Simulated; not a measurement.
Basis-set extrapolation for C₄H₂N₂ (`N#C/C=C/C#N`) (PBE0-D4/def2-TZVP geometry, frozen core). Multiplicity 1, RHF reference.

|  | def2-TZVPP | def2-QZVPP |
| --- | --- | --- |
| HF | -261.589346 | -261.599486 |
| MP2 correlation | -0.975807 | -1.039262 |
| CCSD(T) correlation | -1.038094 | not run |

Energies in hartree. Use E(X) = E(∞) + A·exp(−7.88·√X) for Hartree–Fock and E(X) = E(∞) + B·X^(−2.97) for correlation, with X = 3 and 4, and add CCSD(T) minus MP2 of the smaller set to the MP2 limit.

Q: What is the CCSD(T) energy at the basis-set limit?

A: HF limit: -261.599486 + (-0.010140) × 0.13774 = -261.60088. MP2 limit: -1.039262 + (-0.063455) × 0.74074 = -1.08627. Higher-order term: -1.038094 − (-0.975807) = -0.06229. Total: -262.74944 hartree, 3.32 eV below CCSD(T)/def2-TZVPP.

Wall times of runs on this molecule (8 atoms): PBE0-D4/def2-TZVPP single point, 2 s; CCSD(T)/def2-TZVPP single point, 85 s. They ran on 4 threads of Arm Neoverse V1. The hosts were shared, so the times are rough. The program was a development build.
